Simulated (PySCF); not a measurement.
Work out the structure from these simulated measurements.

Elements present: C, H and O. Monoisotopic mass: 74.0368 u.

| Quantity | Value |
| --- | --- |
| NMR, other nuclei | isotropic shieldings of nuclei other than C and H, by class: -101 (1 O), 127 (1 O) ppm [GIAO PBE0/pcSseg-1] |
| 13C NMR | chemical shifts (computed TMS as zero) by class: 178.7 (1 C), 28.6 (1 C), 10.5 (1 C) ppm [GIAO PBE0/pcSseg-1] |
| 1H NMR | chemical shifts (computed TMS as zero) by class: 6.07 (1 H), 2.39 (2 H), 1.15 (3 H) ppm [GIAO PBE0/pcSseg-1] |
| Dipole | 1.63 D [PBE0/pcSseg-1] |
| Rotational structure | rotational constants A, B, C: 10.256, 3.857, 2.903 GHz [GFN2-xTB] |
| Couplings | largest of the computed one-bond spin–spin couplings (means over like bonds): 13C–1H +134.5 (×3), 13C–1H +134.1 (×2), 17O–1H -77.7, 13C–13C +58.7, 13C–13C +36.6, 17O–13C +33.8, 17O–13C +29.8 Hz [B3LYP/pcJ-1, spin–dipole term left out] |

Electronic properties: PySCF, gas phase, density fitting. Levels stand in brackets. Isolated species at its GFN2-xTB geometry (one conformer only). Each NMR value is the plain mean over a class of atoms that symmetry, rotation or inversion makes alike.

**Question.** Which formula fits the mass and the elements?

**Answer.** C3H6O2 (calculated 74.0368). No other formula that holds each of these elements comes within 0.0003 u with a fitting electron parity and a possible valence count.

**Question.** Propose a structure and show how it fits.

**Answer.** Numbering: `[CH3:1][CH2:2][C:3](=[O:4])[OH:5]`. Its formula, C3H6O2, gives 1 degree of unsaturation: 0 rings and 1 π bond in the structure found. 3 carbons fall into 3 classes; from least to most shielded: carboxylic acid carbon [C3] (178.7 ppm), sp3 carbon next to a carbonyl [C2] (28.6 ppm), methyl carbon [C1] (10.5 ppm). Hydrogen classes from least to most shielded: 1 H on an acid hydroxyl oxygen, O5 (6.07 ppm), 2 H on an sp3 carbon next to a carbonyl, C2 (2.39 ppm), 3 H on a methyl carbon, C1 (1.15 ppm). The other shieldings belong to: -101 ppm, acid carbonyl oxygen [O4]; 127 ppm, acid hydroxyl oxygen [O5]. The couplings run between: +134.5 Hz, methyl carbon [C1] and its hydrogen (with 2 like pairs); +134.1 Hz, sp3 carbon next to a carbonyl [C2] and its hydrogen (with 1 like pair); -77.7 Hz, acid hydroxyl oxygen [O5] and its hydrogen; +58.7 Hz, sp3 carbon next to a carbonyl [C2] and carboxylic acid carbon [C3]; +36.6 Hz, methyl carbon [C1] and sp3 carbon next to a carbonyl [C2]; +33.8 Hz, acid hydroxyl oxygen [O5] and carboxylic acid carbon [C3]; +29.8 Hz, acid carbonyl oxygen [O4] and carboxylic acid carbon [C3]. The optimised geometry has point group Cs and is an asymmetric top. Structure: `CCC(=O)O`. Computed isomers that give other values at the same levels: `COC(C)=O` (13C chemical shifts (computed TMS as zero) by class: 176.8 (1 C), 53.5 (1 C), 22.7 (1 C) ppm); `OC1COC1` (smallest rotational constant: 3.725 GHz; this holds for the one conformer computed); `CCOC=O` (13C chemical shifts (computed TMS as zero) by class: 165.7 (1 C), 62.1 (1 C), 16.8 (1 C) ppm). The assignments are read from this structure; whether some other isomer fits the data as well wasn't checked.

The values belong to the conformer `[CH3:1][CH2:2][C:3](=[O:4])[OH:5]`: C1–C2–C3–O4 0°, H–O5–C3–C2 180°.

Time and hardware: 5 timed runs behind this (inputs of 11 atoms) needed 7.9 to 21 s of wall time each (median 12 s), on one thread (processor not recorded). For example: PBE0/pcSseg-1 NMR shielding (3 runs), 7.9 to 12 s each; B3LYP/pcJ-1 indirect spin-spin coupling, 21 s. Each time covers all that its run computed.
